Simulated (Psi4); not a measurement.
**C2H3Cl2F (1,1-dichloro-1-fluoroethane) at DSD-PBEP86/6-31G(d) (density fitting for correlation, spherical functions)**

Aim: the energy change on altering one bond length of C2H3Cl2F (1,1-dichloro-1-fluoroethane) at DSD-PBEP86/6-31G* (density fitting for correlation, spherical functions), from 2 runs. 

The results are computed with Psi4 1.11.

3 further runs of the same task are left out: 1 that didn't finish, 2 set aside as unsound or not needed.

**1. Starting point**

C2H3Cl2F has 8 atoms, charge 0, and is taken as a singlet. As SMILES, `CC(F)(Cl)Cl`. Geometry: relaxed at PBE0-D4/def2-TZVP.

Bond lengths: C1–C2 1.502 Å, C2–F3 1.348 Å, C2–Cl4 1.776 Å, C2–Cl5 1.776 Å, C1–H6 1.091 Å, C1–H7 1.091 Å, C1–H8 1.088 Å. Some angles: C1–C2–F3 110.1°, C1–C2–Cl4 111.1°, C1–C2–Cl5 111.1°, F3–C2–Cl4 107.6°, F3–C2–Cl5 107.6°, Cl4–C2–Cl5 109.3°, C2–C1–H6 108.9°, C2–C1–H7 108.9°, C2–C1–H8 110.1°, H6–C1–H7 109.8°.

**2. A single-point energy at DSD-PBEP86/6-31G(d) (density fitting for correlation, spherical functions)**

calc.dat

```
memory 1600 MB

molecule {
  C
  C 1 r2
  F 2 r3 1 a3
  Cl 2 r4 3 a4 1 d4
  Cl 2 r5 3 a5 1 d5
  H 1 r6 2 a6 3 d6
  H 1 r7 6 a7 2 d7
  H 1 r8 6 a8 7 d8

  r2 = 1.501941
  r3 = 1.348199
  a3 = 110.13502
  r4 = 1.776496
  a4 = 107.59323
  d4 = -121.18366
  r5 = 1.776439
  a5 = 107.59345
  d5 = 121.18253
  r6 = 1.090507
  a6 = 108.85966
  d6 = 59.80096
  r7 = 1.090511
  a7 = 109.75259
  d7 = 119.05489
  r8 = 1.087994
  a8 = 109.60248
  d8 = 120.41117
  symmetry c1
  no_reorient
  no_com
}

set basis 6-31G*
set reference rks
set puream true
set e_convergence 1e-09
set d_convergence 1e-08
set scf_type pk
set dft_radial_points 99
set dft_spherical_points 590
set num_frozen_docc 13

E = energy("dsd-pbep86")
```

Run with:

```sh
$ psi4 calc.dat calc.out -n 1
```

calc.out:

```text
[...]
  Running in c1 symmetry.
[...]
  Nuclear repulsion =  300.005223806169909
[...]
  Multiplicity = 1
[...]
  Nalpha       = 29
  Nbeta        = 29
[...]
    Number of basis functions: 84
[...]
   @RKS iter   1: -1096.70979762865886   -2.04063e-01   5.39398e-03 ADIIS/DIIS
[...]
   @RKS iter  11: -1096.81255535277523   -8.41283e-12   6.62418e-09 DIIS
[...]
    Orbital Energies [Eh]
    ---------------------
    Doubly Occupied:
       1A   -103.682177     2A   -103.682159     3A    -25.772117
       4A    -11.084404     5A    -10.887898     6A    -10.197277
       7A    -10.197252     8A     -7.763766     9A     -7.763755
      10A     -7.757760    11A     -7.757753    12A     -7.757684
      13A     -7.757678    14A     -1.524012    15A     -1.111996
      16A     -1.023030    17A     -0.946624    18A     -0.787233
      19A     -0.665205    20A     -0.665068    21A     -0.654284
      22A     -0.563517    23A     -0.539741    24A     -0.522591
      25A     -0.490873    26A     -0.449187    27A     -0.427076
      28A     -0.425428    29A     -0.407652
[...]
  @RKS Final Energy: -1096.81255535277523
   => Energetics <=
    Nuclear Repulsion Energy =            300.0052238061699086
    One-Electron Energy =               -2111.1846059225144927
    Two-Electron Energy =                 736.7795210366225547
    DFT Exchange-Correlation Energy =     -22.4126942730531518
    Empirical Dispersion Energy =           0.0000000000000000
    VV10 Nonlocal Energy =                  0.0000000000000000
    Total Energy =                      -1096.8125553527752345
[...]
 Multipole Moments:
 ------------------------------------------------------------------------------------
     Multipole            Electronic (a.u.)      Nuclear  (a.u.)        Total (a.u.)
 ------------------------------------------------------------------------------------
 L = 1.  Multiply by 2.5417464519 to convert [e a0] to [Debye]
 Dipole X            :         -0.0000614           -0.0000037           -0.0000651
 Dipole Y            :          0.3289616           -0.3077168            0.0212447
 Dipole Z            :          5.9915203           -6.8527583           -0.8612380
 Magnitude           :                                                    0.8615000
[...]
```

Run time: 16 s. Hardware: 1 thread of Intel Xeon Platinum 8488C (Sapphire Rapids), shared host; peak memory 0.77 GiB.

**3. The distorted shape**

input.in

```
memory 1600 MB

molecule geom {
  0 1
  C      1.65372957    -4.49114201     0.90770538
  C      2.28281939    -2.79567973    -1.27984158
  F      4.78519473    -2.31965772    -1.32916344
  Cl     1.46683565    -4.23943049    -4.19871256
  Cl    -1.21150342     3.68534389    -0.70486784
  H      2.21478925    -3.55742833     2.65702485
  H      2.69005537    -6.26011463     0.69907961
  H     -0.36563177    -4.87551230     0.94795654
  units bohr
  symmetry c1
}

set globals {
  basis 6-31G*
  puream true
  e_convergence 1e-09
  d_convergence 1e-08
  scf_type pk
  dft_radial_points 99
  dft_spherical_points 590
  num_frozen_docc 13
}

e_tot, wfn = energy('dsd-pbep86', return_wfn=True)
```

Run with:

```sh
$ psi4 -i input.in -o input.out -n 1
```

input.out:

```text
[...]
  Running in c1 symmetry.
[...]
  Nuclear repulsion =  236.998639857873854
[...]
  Multiplicity = 1
[...]
  Nalpha       = 29
  Nbeta        = 29
[...]
    Number of basis functions: 84
[...]
   @RKS iter   1: -1096.39049769199391   -5.20210e-01   6.80081e-03 ADIIS/DIIS
[...]
   @RKS iter  18: -1096.62018200580087   -3.18323e-12   2.41711e-09 DIIS
[...]
    Orbital Energies [Eh]
    ---------------------
    Doubly Occupied:
       1A   -103.765997     2A   -103.584215     3A    -25.866748
       4A    -11.173096     5A    -10.951295     6A    -10.279166
       7A    -10.091222     8A     -7.845684     9A     -7.839835
      10A     -7.838924    11A     -7.657221    12A     -7.652643
      13A     -7.652639    14A     -1.601432    15A     -1.145087
      16A     -1.016344    17A     -0.867990    18A     -0.855539
      19A     -0.733606    20A     -0.717214    21A     -0.705979
      22A     -0.613011    23A     -0.591146    24A     -0.570409
      25A     -0.507609    26A     -0.496934    27A     -0.326131
      28A     -0.326052    29A     -0.295695
[...]
  @RKS Final Energy: -1096.62018200580087
   => Energetics <=
    Nuclear Repulsion Energy =            236.9986398578738545
    One-Electron Energy =               -1984.2276574582501780
    Two-Electron Energy =                 672.9509117698382852
    DFT Exchange-Correlation Energy =     -22.3420761752628785
    Empirical Dispersion Energy =           0.0000000000000000
    VV10 Nonlocal Energy =                  0.0000000000000000
    Total Energy =                      -1096.6201820058008707
[...]
 Multipole Moments:
 ------------------------------------------------------------------------------------
     Multipole            Electronic (a.u.)      Nuclear  (a.u.)        Total (a.u.)
 ------------------------------------------------------------------------------------
 L = 1.  Multiply by 2.5417464519 to convert [e a0] to [Debye]
 Dipole X            :          1.6295166           -0.2870482            1.3424684
 Dipole Y            :          2.0654855           -5.8337742           -3.7682887
 Dipole Z            :         -4.9944064            5.2084401            0.2140337
 Magnitude           :                                                    4.0059995
[...]
```

Run time: 17 s. Hardware: 1 thread of Intel Xeon Platinum 8488C (Sapphire Rapids), shared host; peak memory 1.1 GiB.

**4. What came out**

Level: DSD-PBEP86/6-31G* (density fitting for correlation, spherical functions), 13 core orbitals frozen.

| quantity | value |
| --- | --- |
| first shape: total energy | -1097.17519 Eh |
| first shape: HOMO energy (SCF part's orbitals) | -11.09 eV |
| first shape: LUMO energy (SCF part's orbitals) | 2.41 eV |
| first shape: HOMO–LUMO gap (SCF part's orbitals) | 13.50 eV |
| distorted shape: total energy | -1097.02167 Eh |
| distorted shape: HOMO energy (SCF part's orbitals) | -8.05 eV |
| distorted shape: LUMO energy (SCF part's orbitals) | -4.55 eV |
| distorted shape: HOMO–LUMO gap (SCF part's orbitals) | 3.50 eV |
| energy change with the C2–Cl5 bond stretched from 1.776 to 3.908 Å | 4.178 eV |

What this shows: One bond (distorted shape) is far stretched, which a spin-restricted single reference describes badly; a broken-symmetry solution may lie lower. With the C2–Cl5 bond stretched from 1.776 to 3.908 Å the energy rises by 4.18 eV (96 kcal/mol). The first shape isn't relaxed at this level, so the change isn't measured from a minimum. A restricted reference can't describe the breaking bond well at this length.
